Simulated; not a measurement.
Job for the program: R-CCSD(T)/aug-cc-pVDZ on NH3 (SMILES N) with ghost functions, monomers drawn apart or pushed together.

Input:
```yaml
crystal:
  periodic: [false, false, false]
  atoms:
    - {symbol: N, position_ang: [0.09083051, -0.17716221, 2.93084413]}
    - {symbol: H, position_ang: [0.04057637, 0.80625746, 3.18485020]}
    - {symbol: H, position_ang: [0.99803956, -0.53281274, 3.22171027]}
    - {symbol: H, position_ang: [-0.63348872, -0.68118343, 3.43442484]}
basis:
  gaussian:
    orbitals: aug-cc-pVDZ
    ghost_atoms:
      - {symbol: B, position_ang: [-0.12648168, -0.37308079, 1.43733706]}
      - {symbol: F, position_ang: [0.93690420, 0.37918232, 0.92206819]}
      - {symbol: H, position_ang: [-1.22100995, 0.09350058, 1.20949699]}
      - {symbol: H, position_ang: [-0.02571032, -1.56617162, 1.25309006]}
magnetization: {spin_polarized: false}
correlation: {method: ccsd_t, electrons: outside_noble_gas}
scf: {lower_state_search: off}
```

Problem. Predict the final total energy.

Solution. -56.4287 hartree (reference determinant -56.2062, T1 diagnostic 0.010).
